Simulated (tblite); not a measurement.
Input of a run (GFN2-xTB geometry optimisation, gas phase (tblite 0.8.0)), started from a force field or distance geometry:
```
{"job": {"kind": "relax", "xc": "GFN2-xTB", "basis": "xTB"}, "charge": 1, "multiplicity": 2}
C      2.236900    -0.446500    -0.119300
C      1.072700    -0.504500     0.450600
C      0.195700     0.656200     0.476600
C     -0.978400     0.319400    -0.475600
C     -1.656600    -0.874600     0.033100
N     -2.209300    -1.829700     0.400300
H      3.173500    -0.764100    -0.462500
H      0.609200     1.615300     0.172000
H     -0.270400     0.667500     1.497300
H     -1.674300     1.147500    -0.577400
H     -0.493500     0.016100    -1.421100
```

Output (eV, eV/Å):
```
step      E/eV     max force
  0    -421.13701    7.244
  1    -420.87933   14.733
  2    -421.81845    2.685
  3    -421.89717    3.957
  4    -422.17138    1.788
  5    -422.33014    0.921
  6    -422.37630    0.729
  7    -422.41203    0.670
  8    -422.44197    0.554
  9    -422.47509    0.524
 10    -422.51159    0.604
 11    -422.54862    0.511
 12    -422.57661    0.870
 13    -422.59499    0.498
 14    -422.61352    0.493
 15    -422.63379    0.328
 16    -422.64306    0.179
 17    -422.64582    0.131
 18    -422.64748    0.102
 19    -422.64907    0.099
 20    -422.65028    0.120
 21    -422.65115    0.084
 22    -422.65182    0.077
 23    -422.65244    0.064
 24    -422.65306    0.116
 25    -422.65358    0.085
 26    -422.65396    0.065
 27    -422.65430    0.051
 28    -422.65470    0.077
 29    -422.65522    0.114
 30    -422.65576    0.090
 31    -422.65622    0.077
 32    -422.65665    0.067
 33    -422.65720    0.078
 34    -422.65783    0.095
 35    -422.65829    0.061
 36    -422.65852    0.039
 37    -422.65867    0.040
 38    -422.65886    0.051
 39    -422.65907    0.054
 40    -422.65931    0.050
 41    -422.65959    0.046
 42    -422.66000    0.055
 43    -422.66058    0.079
 44    -422.66122    0.075
 45    -422.66174    0.051
 46    -422.66211    0.059
 47    -422.66258    0.104
 48    -422.66336    0.152
 49    -422.66432    0.163
 50    -422.66514    0.108
 51    -422.66572    0.085
 52    -422.66616    0.057
 53    -422.66660    0.059
 54    -422.66701    0.089
 55    -422.66733    0.058
 56    -422.66759    0.042
 57    -422.66781    0.042
 58    -422.66806    0.050
 59    -422.66828    0.033
 60    -422.66846    0.043
 61    -422.66866    0.038
 62    -422.66888    0.042
 63    -422.66903    0.036
 64    -422.66921    0.041
 65    -422.66947    0.079
 66    -422.66987    0.109
 67    -422.67040    0.121
 68    -422.67075    0.080
 69    -422.67089    0.046
 70    -422.67095    0.027
 71    -422.67101    0.020
 72    -422.67108    0.051
 73    -422.67113    0.038
 74    -422.67116    0.030
 75    -422.67117    0.010
 76    -422.67117    0.007
```

Q: Summarise the run.

A: The energy falls by 35.4 kcal/mol over 76 L-BFGS steps, the largest force on an atom goes from 7.24 to 0.007 eV/Å, and the atoms move by 0.365 Å rms after alignment. The bond that changes most is C1=C2 (ends: carbon bonded to C and H; carbon bonded to 2 C), which shortens by 0.082 Å. Bonds longer at the end by more than 0.005 Å: 3 of 10; shorter: 7. Among the angles that change most is C1–C2–C3, from 120.9° to 179.7°. Among the dihedrals that turn most is H9–C3–C4–H11, from -164° to -178°. The energy rose by more than 1e-5 eV at step 1.

Q: What are the final bond lengths?

A: C1=C2 1.215 Å, C2–C3 1.422 Å, C3–C4 1.522 Å, C4–C5 1.444 Å, C5≡N6 1.137 Å, C1–H7 1.057 Å, C3–H8 1.107 Å, C3–H9 1.104 Å, C4–H10 1.095 Å, C4–H11 1.098 Å. Numbering counts from 1 in the input's order; the species is `[CH+]=[C]CCC#N` [radical].

The run took 0.25 s on one thread, Arm Neoverse V2 (aarch64), shared host with 96 logical CPUs at a one-minute load of 28.

Its GFN2-xTB frequencies are all real (lowest 57 cm⁻¹).

One conformer stands for the species.

These are computed values.
